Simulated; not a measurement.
Zinc-blende AlP was calculated with r²SCAN+rVV10 (plane waves, PAW).

Settings: plane-wave cutoff 600 eV, 12×12×12 k mesh, finite displacements, scalar-relativistic PAW data made under PBE.

Computed at the level's own relaxed cell.

```
CELL_PARAMETERS angstrom
      0.00000     2.73451     2.73451
      2.73451     0.00000     2.73451
      2.73451     2.73451     0.00000
ATOMIC_POSITIONS crystal
  Al 0.00000 0.00000 0.00000
  P  0.75000 0.75000 0.75000
```

Harmonic phonon frequencies (cm⁻¹; i marks an imaginary mode; at Γ without the LO shift):

| q point | frequencies |
|---|---|
| Γ | … |
| X | 152 152 363 415 415 419 |
| L | 111 111 347 407 429 429 |

**Question.** Fill in the missing entries.

**Answer.** 
- Γ, frequencies: 0 0 0 442 442 442

No imaginary mode appears at these points.
